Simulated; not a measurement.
Geometry (Å), basis def2-TZVP:
```xyz
5

C     -0.01152    -0.00616     0.12385
H     -0.03013    -0.00527     1.21474
Cl     0.01137     1.66867    -0.44597
Cl     1.44183    -0.85583    -0.41903
Cl    -1.45968    -0.83309    -0.46799
```

Output of a run of the program:

```
WARN dft: RAYON_NUM_THREADS=4 ignored (pool sized by the plan → 4); use --threads N
Functional definition: B3LYP
integrals: 0.07 GiB planned
1013 factors; their error is unknown
mean field: 0.66 GiB planned
mean field evaluation 1: about -38622.8252 eV, gradient 1.8e1 eV
mean field evaluation 2: about -38622.1746 eV, gradient 2.4e1 eV
mean field evaluation 4: about -38623.5399 eV, gradient 7.0e-1 eV
mean field evaluation 8: about -38623.6229 eV, gradient 2.2e-1 eV
mean field evaluation 16: about -38623.6230 eV, gradient 2.8e-5 eV
mean field -38623.62295463 eV, -1419.3919635506 hartree, gradient 2.8e-5 eV, S^2 0.000000; 0 other end points of the search recorded, 0 dependent functions left out
the calculation of the forces begins
reference -38623.62319464 eV, -1419.3919723708 hartree; 29, 29 occupied and 119, 119 virtual orbitals, 1013 factors
relax step   1: F+E_penalty+E_count = -38623.90326238 eV  Δ(F+E_penalty+E_count) = +0.000e0 eV  max|allowed force component| = 3.116e-1 eV/Å  Δτ_max = 0.0000 Å  (26 SCF iters, accepted)
these checks for a lower state are left out or cut short: starts, cluster_reference, orbital_swaps, neighbouring_geometries, increment
integrals: 0.07 GiB planned
1013 factors; their error is unknown
mean field: 0.66 GiB planned
mean field -38623.63405365 eV, -1419.3923714321 hartree, gradient 1.3e-5 eV, S^2 0.000000; 0 other end points of the search recorded, 0 dependent functions left out
the calculation of the forces begins
reference -38623.63429461 eV, -1419.3923802872 hartree; 29, 29 occupied and 119, 119 virtual orbitals, 1013 factors
relax step   2: F+E_penalty+E_count = -38623.91288720 eV  Δ(F+E_penalty+E_count) = -9.625e-3 eV  max|allowed force component| = 2.909e-1 eV/Å  Δτ_max = 0.0300 Å  (30 SCF iters, accepted)
these checks for a lower state are left out or cut short: starts, cluster_reference, orbital_swaps, neighbouring_geometries, increment
integrals: 0.07 GiB planned
1013 factors; their error is unknown
mean field: 0.66 GiB planned
mean field -38623.63510572 eV, -1419.3924100952 hartree, gradient 1.3e-5 eV, S^2 0.000000; 0 other end points of the search recorded, 0 dependent functions left out
the calculation of the forces begins
reference -38623.63534656 eV, -1419.3924189456 hartree; 29, 29 occupied and 119, 119 virtual orbitals, 1013 factors
relax step   3: F+E_penalty+E_count = -38623.91412034 eV  Δ(F+E_penalty+E_count) = -1.233e-3 eV  max|allowed force component| = 6.445e-2 eV/Å  Δτ_max = 0.0073 Å  (30 SCF iters, accepted)
these checks for a lower state are left out or cut short: starts, cluster_reference, orbital_swaps, neighbouring_geometries, increment
integrals: 0.07 GiB planned
1013 factors; their error is unknown
mean field: 0.66 GiB planned
mean field evaluation 32: about -38623.5530 eV, gradient 1.0e-4 eV
mean field -38623.63525104 eV, -1419.3924154353 hartree, gradient 1.3e-5 eV, S^2 0.000000; 0 other end points of the search recorded, 0 dependent functions left out
the calculation of the forces begins
reference -38623.63549191 eV, -1419.3924242872 hartree; 29, 29 occupied and 119, 119 virtual orbitals, 1013 factors
relax step   4: F+E_penalty+E_count = -38623.91419424 eV  Δ(F+E_penalty+E_count) = -7.390e-5 eV  max|allowed force component| = 5.874e-3 eV/Å  Δτ_max = 0.0010 Å  (32 SCF iters, accepted)
these checks for a lower state are left out or cut short: starts, cluster_reference, orbital_swaps, neighbouring_geometries, increment
integrals: 0.07 GiB planned
1013 factors; their error is unknown
mean field: 0.66 GiB planned
mean field -38623.63527689 eV, -1419.3924163856 hartree, gradient 1.3e-5 eV, S^2 0.000000; 0 other end points of the search recorded, 0 dependent functions left out
the calculation of the forces begins
reference -38623.63551778 eV, -1419.3924252379 hartree; 29, 29 occupied and 119, 119 virtual orbitals, 1013 factors
relax step   5: F+E_penalty+E_count = -38623.91419641 eV  Δ(F+E_penalty+E_count) = -2.169e-6 eV  max|allowed force component| = 2.421e-4 eV/Å  Δτ_max = 0.0003 Å  (31 SCF iters, accepted)
integrals: 0.07 GiB planned
1013 factors; their error is unknown
mean field: 0.66 GiB planned
mean field -38623.63527689 eV, -1419.3924163856 hartree, gradient 1.8e-5 eV, S^2 0.000000; 1 other end points of the search recorded, 0 dependent functions left out
the calculation of the forces begins
reference -38623.63551778 eV, -1419.3924252379 hartree; 29, 29 occupied and 119, 119 virtual orbitals, 1013 factors
Total energy: -38623.91443729 eV, -1419.4026753410 hartree
Atom 0 at    -0.011438    -0.006225     0.108575 Å, force    -0.000004     0.000004    -0.000197 eV/Å
Atom 1 at    -0.029669    -0.005095     1.189922 Å, force     0.000003     0.000005     0.000242 eV/Å
Atom 2 at     0.011134     1.684945    -0.432505 Å, force    -0.000005     0.000088    -0.000011 eV/Å
Atom 3 at     1.455795    -0.864301    -0.405489 Å, force     0.000077    -0.000054    -0.000013 eV/Å
Atom 4 at    -1.473953    -0.841012    -0.454904 Å, force    -0.000071    -0.000043    -0.000021 eV/Å
Dipole moment:    -0.003829     0.000237     0.227129 e Å
```

Task: Write an input that produces this run.

Result: Several could match; the one computed here: 
Input:
```yaml
crystal:
  periodic: [false, false, false]
  atoms:
    - {symbol: C, position_ang: [-0.01151944, -0.00615931, 0.12385319]}
    - {symbol: H, position_ang: [-0.03013362, -0.00527435, 1.21473729]}
    - {symbol: Cl, position_ang: [0.01137122, 1.66866739, -0.44597047]}
    - {symbol: Cl, position_ang: [1.44183295, -0.85583439, -0.41903421]}
    - {symbol: Cl, position_ang: [-1.45968285, -0.83308787, -0.46798686]}
basis:
  gaussian:
    orbitals: def2-TZVP
hamiltonian:
  xc: b3lyp
  dispersion: d3bj
relax: {f_tol: 0.002, max_steps: 150}
```
